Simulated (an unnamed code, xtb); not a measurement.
## BH6SSi+: which of two structures lies lower

Structure X: a singlet given by its coordinates. Structure Y: `B[SiH2][SH2+]`, a singlet. Both are isolated ions in the gas phase, relaxed with PBE-D3(BJ)/def2-SVP; the shapes shown needn't be the lowest conformers.

X (Å):

```json
{"atom": "B", "x (Å)": "0.0498", "y (Å)": "-1.2756", "z (Å)": "0.1774"}
{"atom": "S", "x (Å)": "-0.2049", "y (Å)": "0.1330", "z (Å)": "1.4674"}
{"atom": "Si", "x (Å)": "-0.2425", "y (Å)": "-1.1468", "z (Å)": "-1.6985"}
{"atom": "H", "x (Å)": "-0.2027", "y (Å)": "-2.4029", "z (Å)": "-2.5094"}
{"atom": "H", "x (Å)": "-1.0889", "y (Å)": "-0.0636", "z (Å)": "-2.3002"}
{"atom": "H", "x (Å)": "-1.1534", "y (Å)": "-1.7052", "z (Å)": "-0.1533"}
{"atom": "H", "x (Å)": "0.6617", "y (Å)": "-2.1843", "z (Å)": "0.6879"}
{"atom": "H", "x (Å)": "1.1145", "y (Å)": "0.3735", "z (Å)": "1.7440"}
{"atom": "H", "x (Å)": "-0.3429", "y (Å)": "1.2687", "z (Å)": "0.7106"}
```

Close contacts (Å): B1–S2 1.93, B1–Si3 1.90, B1–H6 1.32, B1–H7 1.21, S2–H8 1.37, S2–H9 1.37, Si3–H4 1.50, Si3–H5 1.50, Si3–H6 1.88.

Y (Å):

```xyz
9

B     0.0496   -1.5997   -1.8444
S     0.7195    0.4420    0.9356
Si   -0.8912   -0.8174   -0.2436
H     1.2336   -1.4548   -2.0478
H    -0.6467   -2.2365   -2.6042
H    -1.3798   -1.7619    0.8133
H    -1.8483    0.3082   -0.4956
H     0.0122    0.6880    2.0841
H     1.4253   -0.5933    1.4899
```

Q: Estimate which is lower in electronic energy at CCSD(T)/def2-TZVP, and by roughly how much.

A: The CCSD(T)/def2-TZVP calculation puts structure Y lower, by 2.0 kcal/mol.

How the difference moves with the method:

```csv
level,geometry,E(Y) − E(X) (kcal/mol),departure from the last row (kcal/mol),"job, with rough time for the two"
GFN2-xTB,GFN2-xTB,+9.8,+11.8,optimisation
HF/STO-3G,GFN2-xTB,−2.4,−0.3,"single point, 0.28 s"
r2SCAN-D4/def2-SVP,GFN2-xTB,+0.6,+2.6,"single point, 4.3 s"
PBE-D3(BJ)/def2-SVP,PBE-D3(BJ)/def2-SVP,+4.4,+6.4,"optimisation, 56 s"
HF/def2-TZVP,PBE-D3(BJ)/def2-SVP,−13.5,−11.4,part of the CCSD(T) run
MP2/def2-TZVP,PBE-D3(BJ)/def2-SVP,−0.9,+1.2,part of the CCSD(T) run
CCSD(T)/def2-TZVP,PBE-D3(BJ)/def2-SVP,−2.0,,"single point, 37 s"
```

GFN2-xTB, r2SCAN-D4/def2-SVP, PBE-D3(BJ)/def2-SVP put the two in the other order. The largest departure from CCSD(T)/def2-TZVP is that of GFN2-xTB, 11.8 kcal/mol.

With harmonic frequencies from PBE-D3(BJ)/def2-SVP (ideal gas, rigid rotor, one conformer each, 1000 K, 1 atm): on the last row, ΔE + ΔZPE = −2.6, ΔH = −1.7, ΔG = −6.2 kcal/mol.

The correlated steps freeze 11 core orbitals. Run with the unnamed code, xtb 6.7.1; the last row on 1 thread of Arm Neoverse V1 on a shared host.

Wall times with 9 atoms in the input: unnamed code (10 runs), 0.14 to 67 s each. They ran on one thread of Arm Neoverse V1. Each time covers all that its run computed. The machines were shared, and the unnamed code was a development build.
